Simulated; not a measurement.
## Molecular dynamics of H₃N

Input file:

```yaml
crystal:
  periodic: [false, false, false]
  atoms:
    - { symbol: "N", position_ang: [-0.075956, 0.271047, 0.120525] }
    - { symbol: H, position_ang: [0.491221, -0.308424, 0.743866] }
    - { symbol: H, position_ang: [-0.883006, -0.308553, -0.121885] }
    - { symbol: H, position_ang: [0.467742, 0.34592, -0.742506] }
basis:
  gaussian: { orbitals: def2-SVP }
hamiltonian:
  xc: b3lyp
  dispersion: d4
md:
  timestep: 0.5
  n_steps: 166
  ensemble: nvt_nose_hoover
  temperature: 400.0
  initial_velocities: maxwell_boltzmann
  seed: 105329
  nose_hoover: { tau: 1.0, chain_length: 1 }
scf:
  lower_state_search: "off"
```

Launched with:

```bash
$ dft run input.yaml --threads 1 --pin off --max-ram 2048MiB --backend cpu --events-out ev --progress --plain --runs-dir out
```

It starts from a relaxed structure.

Output, in part (step lines, the closing report, with atoms numbered from 0):

```
md step     0: t =     0.00 fs  T =   400.0 K  F+E_penalty+E_count = -1537.71924774 eV  E_kin = 0.103408 eV  conserved = -1537.61583975 eV  (12 SCF iters)
md step     1: t =     0.50 fs  T =   373.4 K  F+E_penalty+E_count = -1537.71177475 eV  E_kin = 0.096532 eV  conserved = -1537.61566374 eV  (14 SCF iters)
md step     2: t =     1.00 fs  T =   312.9 K  F+E_penalty+E_count = -1537.69195391 eV  E_kin = 0.080896 eV  conserved = -1537.61517341 eV  (15 SCF iters)
md step     3: t =     1.50 fs  T =   256.8 K  F+E_penalty+E_count = -1537.66597592 eV  E_kin = 0.066389 eV  conserved = -1537.61453464 eV  (15 SCF iters)
md step     4: t =     2.00 fs  T =   239.9 K  F+E_penalty+E_count = -1537.64054614 eV  E_kin = 0.062023 eV  conserved = -1537.61396895 eV  (15 SCF iters)
md step     5: t =     2.50 fs  T =   303.5 K  F+E_penalty+E_count = -1537.62108470 eV  E_kin = 0.078464 eV  conserved = -1537.61370221 eV  (16 SCF iters)
md step     6: t =     3.00 fs  T =   504.7 K  F+E_penalty+E_count = -1537.61022435 eV  E_kin = 0.130474 eV  conserved = -1537.61389003 eV  (16 SCF iters)
md step     7: t =     3.50 fs  T =   778.5 K  F+E_penalty+E_count = -1537.60370328 eV  E_kin = 0.201265 eV  conserved = -1537.61440277 eV  (16 SCF iters)
[... lines left out ...]
md step   163: t =    81.50 fs  T =   148.4 K  F+E_penalty+E_count = -1537.70515746 eV  E_kin = 0.038357 eV  conserved = -1537.61523642 eV  (16 SCF iters)
md step   164: t =    82.00 fs  T =   159.0 K  F+E_penalty+E_count = -1537.70338385 eV  E_kin = 0.041116 eV  conserved = -1537.61515778 eV  (15 SCF iters)
md step   165: t =    82.50 fs  T =   209.5 K  F+E_penalty+E_count = -1537.69699624 eV  E_kin = 0.054164 eV  conserved = -1537.61497880 eV  (15 SCF iters)
md step   166: t =    83.00 fs  T =   329.7 K  F+E_penalty+E_count = -1537.68408826 eV  E_kin = 0.085243 eV  conserved = -1537.61468196 eV  (15 SCF iters)
Total energy: -1537.68424495 eV, -56.5088537221 hartree
Atom 0 at    -0.070750     0.264645     0.122334 Å, force    -0.869600    -0.575504     0.663751 eV/Å
Atom 1 at     0.506657    -0.341817     0.735329 Å, force    -0.471649     0.272234    -0.595259 eV/Å
Atom 2 at    -0.937168    -0.256626    -0.144370 Å, force     0.934833     0.328093     0.371361 eV/Å
Atom 3 at     0.434133     0.416348    -0.736619 Å, force     0.406417    -0.024823    -0.439852 eV/Å
Dipole moment:     0.074132    -0.294597    -0.157592 e Å
```

The steps, from the saved trajectory:

```tsv
time (fs)	T (K)	potential energy less start (eV)	conserved less start (meV/atom)
0.0	400	0.000	0.00
2.5	304	0.098	0.53
5.0	209	0.179	0.34
7.5	914	0.187	0.61
10.0	108	0.049	0.27
12.5	441	0.025	0.20
15.0	337	0.184	0.90
17.5	298	0.126	0.18
20.0	761	0.117	0.45
22.5	115	0.026	0.07
25.0	633	0.063	0.27
27.5	291	0.248	1.02
30.0	182	0.116	0.11
32.5	723	0.068	0.11
35.0	127	0.037	0.01
37.5	689	0.098	0.21
40.0	680	0.170	0.36
42.5	168	0.145	0.44
45.0	432	0.040	0.16
47.5	286	0.030	0.08
50.0	258	0.183	0.82
52.5	527	0.166	0.45
55.0	569	0.156	0.66
57.5	170	0.034	0.22
60.0	546	0.050	0.32
62.5	363	0.160	0.63
65.0	288	0.201	0.78
67.5	625	0.101	0.66
70.0	180	0.017	0.20
72.5	618	0.129	0.87
75.0	392	0.157	0.55
77.5	331	0.197	0.92
80.0	358	0.044	0.34
82.5	210	0.022	0.22
```

The run went to its last step. The conserved energy stayed within 1.2 meV per atom of its start (net change 0.29 meV per atom), so the integration is sound. A run of 0.083 ps of so small a system gives no equilibrium averages.

The same pairs are bonded in the first frame and the last. Pairs count as bonded within 1.25 times the sum of covalent radii (0.12 Å more for H–H).

Last frame:

```xyz
4
Properties=species:S:1:pos:R:3
N -0.071 0.265 0.122
H 0.507 -0.342 0.735
H -0.937 -0.257 -0.144
H 0.434 0.416 -0.737
```

The run took 31 s on 1 thread of Arm Neoverse V2, with other jobs on the host, peak memory 0.07 GiB.
